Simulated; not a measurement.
## Hydrogen shift through a shuttle

Start structure (CH6N2O2, closed shell), relaxed at PBE0-D4/def2-TZVP:

H1  (-0.789, 0.411, 0.473)
O2  (-0.245, 1.193, 0.116)
C3  (0.809, 0.714, -0.518)
O4  (1.582, 1.691, -1.021)
N5  (1.068, -0.523, -0.641)
H6  (-0.568, -1.495, 0.392)
N7  (-1.369, -1.081, 0.873)
H8  (1.172, 2.534, -0.793)
H9  (1.926, -0.653, -1.165)
H10  (-1.363, -1.376, 1.840)
H11  (-2.221, -1.416, 0.443)
(Å)

The step: CH₃NO₂ ([NH][C]([OH])[OH]) + NH₃ → CH₃NO₂ ([NH2][C]([O])[OH]) + NH₃; bonds formed: H1–N7, N5–H6; bonds broken: H1–O2, H6–N7. Computed with an electronic-structure code (basis: def2-TZVPP and def2-QZVPP); correlated methods freeze the cores. Extrapolation: Hartree–Fock as exp(−7.88 √X), correlation as X^−2.97. Energies below are by CCSD(T) at an estimated basis limit (MP2 extrapolated from triple and quadruple zeta, plus CCSD(T) − MP2 in triple zeta).

**Question.** What are the electronic barrier and the energy of the step, from the start structure to the end structure? (Judge from chemistry; the value comes from the calculation.)

**Answer.** Computed: Barrier 0.376 eV; step energy -0.610 eV (downhill); reverse barrier, their difference, 0.986 eV. Barrier and step energy count from the start structure, the reverse barrier from the end structure.

The saddle point: One imaginary mode of 547i cm⁻¹.
```csv
pair,start (Å),saddle (Å),end (Å)
H1–N7,1.65,1.15,1.02
N5–H6,2.17,1.60,1.02
H1–O2,1.02,1.39,2.24
H6–N7,1.02,1.10,1.98
```

Zero-point energy (harmonic, PBE0-D4): ZPE is 2.436 eV at the start and 2.353 eV at the saddle, so the barrier goes from 0.376 to 0.293 eV.

No T1 diagnostic of these runs exceeds 0.014.

Labels in which every atom is bracketed show which atoms are joined, not bond orders.

For scale, one of the runs: CCSD(T)/def2-TZVPP, 239 basis functions, launched by `dft run in.yaml --threads 4 --pin off --events-out ev --progress --plain --max-ram 9574MiB`. Hardware: 4 CPU threads of an Arm Neoverse V1, shared host. Wall time 3.2 min; peak host memory 5 GiB.
